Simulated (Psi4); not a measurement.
**ClF (chlorine monofluoride): HF/cc-pVTZ (density fitting with def2-universal-jkfit, sweep point 3)**

Aim: the vertical electron affinity of ClF (chlorine monofluoride) at HF/cc-pVTZ (density fitting with def2-universal-jkfit, sweep point 3), from 2 runs. 

The calculation is run with Psi4 1.11.

2 further runs of the same task are left out: 2 set aside as unsound or not needed.

## (1) The system as given

ClF: 2 atoms, total charge 0, spin state singlet. SMILES: `FCl`. The coordinates come from a GFN2-xTB relaxation.

Bond lengths: F1–Cl2 1.682 Å.

## (2) The energy at HF/cc-pVTZ (density fitting with def2-universal-jkfit, sweep point 3)

Contents of job.in:

```
memory 1.6 GB

molecule m {
  F      0.00000000     0.00000000     0.00000000
  Cl     0.00000000     0.00000000     3.17899177
  units bohr
  symmetry c1
}

set basis cc-pVTZ
set reference rhf
set puream true
set scf_type df
set df_basis_scf def2-universal-jkfit

e, wfn = energy('hf', return_wfn=True)
print_variables()
```

Launch:

```console
$ psi4 job.in job.out -n 1
```

job.out:

```text
[...]
  Running in c1 symmetry.
[...]
  Nuclear repulsion =   48.128466844064846
[...]
  Multiplicity = 1
[...]
  Nalpha       = 13
  Nbeta        = 13
[...]
    Number of basis functions: 64
[...]
   @DF-RHF iter   1:  -558.87344216801887   -4.19325e-01   3.86819e-03 ADIIS/DIIS
[...]
   @DF-RHF iter   7:  -558.89673649710028   -5.79450e-08   8.29220e-07 DIIS
[...]
    Orbital Energies [Eh]
    ---------------------
    Doubly Occupied:
       1A   -104.941299     2A    -26.351664     3A    -10.658160
       4A     -8.125365     5A     -8.121473     6A     -8.121473
       7A     -1.618086     8A     -1.106894     9A     -0.711264
      10A     -0.711264    11A     -0.681419    12A     -0.498550
      13A     -0.498550
[...]
  @DF-RHF Final Energy:  -558.89673649710028
   => Energetics <=
    Nuclear Repulsion Energy =             48.1284668440648460
    One-Electron Energy =                -869.7594845431028716
    Two-Electron Energy =                 262.7342812019377334
    Total Energy =                       -558.8967364971002780
[...]
 Multipole Moments:
 ------------------------------------------------------------------------------------
     Multipole            Electronic (a.u.)      Nuclear  (a.u.)        Total (a.u.)
 ------------------------------------------------------------------------------------
 L = 1.  Multiply by 2.5417464519 to convert [e a0] to [Debye]
 Dipole X            :          0.0000000            0.0000000            0.0000000
 Dipole Y            :         -0.0000000            0.0000000           -0.0000000
 Dipole Z            :          0.0584615            0.4861613            0.5446227
 Magnitude           :                                                    0.5446227
[...]
```

It took 2.7 s on 1 thread of Intel Xeon Platinum 8259CL at 2.50GHz (Skylake/Cascade Lake), shared host; peak memory 0.29 GiB.

## (3) The doublet anion at the same level

Contents of input.dat:

```
memory 1.6 GB

molecule {
  -1 2
  F      0.00000000     0.00000000     0.00000000
  Cl     0.00000000     0.00000000     3.17899177
  units au
  symmetry c1
}

set basis cc-pVTZ
set reference uhf
set puream true
set scf_type df
set df_basis_scf def2-universal-jkfit
set maxiter 150

energy("hf")
print_variables()
```

Launch:

```console
$ psi4 input.dat output.dat -n 1
```

output.dat:

```text
[...]
  Running in c1 symmetry.
[...]
  Nuclear repulsion =   48.128466844064846
[...]
  Multiplicity = 2
[...]
  Nalpha       = 14
  Nbeta        = 13
[...]
    Number of basis functions: 64
[...]
   @DF-UHF iter   1:  -558.84174843903725   -3.87632e-01   5.90864e-03 DIIS/ADIIS
[...]
   @DF-UHF iter  10:  -558.89873369582006   -3.18814e-08   4.82041e-07 DIIS
[...]
   @S^2 Observed:                7.643359789E-01
[...]
    Orbital Energies [Eh]
    ---------------------
    Alpha Occupied:
       1A   -104.548499     2A    -25.964367     3A    -10.273403
       4A     -7.750480     5A     -7.735150     6A     -7.735150
       7A     -1.304248     8A     -0.797361     9A     -0.449067
      10A     -0.369708    11A     -0.369708    12A     -0.167279
      13A     -0.167279    14A     -0.052020
    Alpha Virtual:
      15A      0.715523    16A      0.735444    17A      0.735444
      18A      0.861446    19A      0.934555    20A      0.934555
      21A      0.949106    22A      0.949106    23A      1.057088
      24A      1.295242    25A      1.309451    26A      1.309451
[...]
  @DF-UHF Final Energy:  -558.89873369582006
   => Energetics <=
    Nuclear Repulsion Energy =             48.1284668440648460
    One-Electron Energy =                -879.2353833091841580
    Two-Electron Energy =                 272.2081827692992420
    Total Energy =                       -558.8987336958200558
  UHF NO Occupations:
  HONO-2 :   12  A 1.9994148
  HONO-1 :   13  A 1.9948412
[...]
 Multipole Moments:
 ------------------------------------------------------------------------------------
     Multipole            Electronic (a.u.)      Nuclear  (a.u.)        Total (a.u.)
 ------------------------------------------------------------------------------------
 L = 1.  Multiply by 2.5417464519 to convert [e a0] to [Debye]
 Dipole X            :          0.0000000            0.0000000            0.0000000
 Dipole Y            :         -0.0000000            0.0000000           -0.0000000
 Dipole Z            :         -0.4609741            0.4861613            0.0251871
 Magnitude           :                                                    0.0251871
[...]
```

Wall time 2.8 s (1 thread of Intel Xeon Platinum 8259CL at 2.50GHz (Skylake/Cascade Lake), shared host); peak memory 0.29 GiB.

## (4) Outcome

At HF/cc-pVTZ (density fitting with def2-universal-jkfit, sweep point 3):

```
                                         quantity          value
                        singlet ClF: total energy  -558.89674 Eh
                       singlet ClF: dipole moment         1.38 D
                         singlet ClF: HOMO energy      -13.57 eV
                         singlet ClF: LUMO energy        1.21 eV
                       singlet ClF: HOMO–LUMO gap       14.78 eV
                      doublet anion: total energy  -558.89873 Eh
doublet anion: HOMO energy (highest over α and β)       -1.42 eV
 doublet anion: LUMO energy (lowest over α and β)       11.21 eV
                              doublet anion: ⟨S²⟩          0.764
vertical electron affinity (to the doublet anion)       0.054 eV
```

**Reading.** At fixed nuclei the extra electron is bound by 0.05 eV (1.3 kcal/mol). The basis has no diffuse functions, so the error can be as large as this value.
